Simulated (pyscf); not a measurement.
Four-centre exchange: F–SiH₂–F + F–N(F)–F → F–N(F)–F + F–SiH₂–F

Gas phase, singlet surface, charge 0. Bonds broken: F1–Si6, N2–F5. Bonds formed: F1–N2, F5–Si6. Single points on ωB97X-D3(BJ)/def2-SVP structures (PySCF, gas phase).

Transition state (Å):

```xyz
9

F     -1.0506     0.8115     0.7597
N     -2.3249    -0.8014     0.3389
F     -1.6263    -1.5578     1.0818
F     -2.7373    -1.5599    -0.6159
F     -0.6905    -0.5236    -1.0361
Si     0.0108     1.0271    -0.7042
F      0.9295     0.9103    -2.0736
H     -0.8338     2.1730    -1.1228
H      1.1436     1.1121     0.2567
```

One imaginary mode, 390i cm⁻¹; descent along it reached the two sides named.

```csv
bond,change,reactant side (Å),saddle,product side
F1–Si6,breaks,1.618,1.821,3.0
N2–F5,breaks,1.366,2.154,3.2
F1–N2,forms,2.9,2.098,1.370
F5–Si6,forms,3.1,1.734,1.616
```

Electronic energies relative to the separated reactants (kJ/mol):

```
level                   barrier  reaction energy  reverse barrier
----------------------  -------  ---------------  ---------------
ωB97X-D3(BJ)/def2-TZVP    271.4              0.0            271.4
PBE/def2-TZVP             194.2              0.0            194.2
r²SCAN/def2-TZVP          203.9              0.0            203.9
B3LYP-D3(BJ)/def2-TZVP    238.5              0.0            238.5
PBE0-D3(BJ)/def2-TZVP     252.8              0.0            252.8
M06-2X/def2-TZVP          284.6              0.0            284.6
ωB97M-D3(BJ)/def2-TZVP    264.3              0.0            264.3
HF/def2-TZVP              365.3              0.0            365.3
```

With ωB97M-D3(BJ)/def2-TZVP energies and thermal terms (ideal gas, 1 atm, RRHO with modes under 100 cm⁻¹ raised to 100, one conformer, R ln 2 for chiral ones without a mode under 150 cm⁻¹), in kJ/mol:

```json
[
 {"T (K)": "298", "ΔH‡": "264.6", "ΔG‡": "311.3", "ΔH": "0.0", "ΔG": "0.0"},
 {"T (K)": "600", "ΔH‡": "267.9", "ΔG‡": "357.2", "ΔH": "0.0", "ΔG": "0.0"},
 {"T (K)": "900", "ΔH‡": "270.7", "ΔG‡": "401.2", "ΔH": "0.0", "ΔG": "0.0"},
 {"T (K)": "1200", "ΔH‡": "273.4", "ΔG‡": "444.3", "ΔH": "0.0", "ΔG": "0.0"}
]
```

One saddle was located; it need not be the lowest between these sides. The saddle's closed-shell solution is unstable to symmetry breaking, while those of both reactants are stable. The barriers are for this restricted solution and may be too high.
